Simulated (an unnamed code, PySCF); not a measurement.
# Zinc-blende AlN (metastable phase): cohesive energy by level of theory

No measured value is used here.

Put these levels in order of the cohesive energy that they give for zinc-blende AlN (metastable phase), smallest first: CCSD (PySCF), Hartree–Fock (PySCF), LDA (unnamed code), PBEsol-D3(BJ) (unnamed code).

Hartree–Fock (3.99 eV/atom), CCSD (5.84 ± 0.12 eV/atom), PBEsol-D3(BJ) (6.30 eV/atom), LDA (6.60 eV/atom)

Unless a cell is named, each level is at its own relaxed cell (LDA 10.24, PBEsol-D3(BJ) 10.31, Hartree–Fock 10.36, CCSD 10.46 Å³/atom).

A ± on a computed value is a rough bar: the spread of its extrapolation, a floor set from checks against published values, or a statistical error. Each level is taken at its own relaxed cell. The unnamed code's density-functional and Hartree–Fock values are scalar-relativistic unless marked +SOC, with PAW data made under PBE.
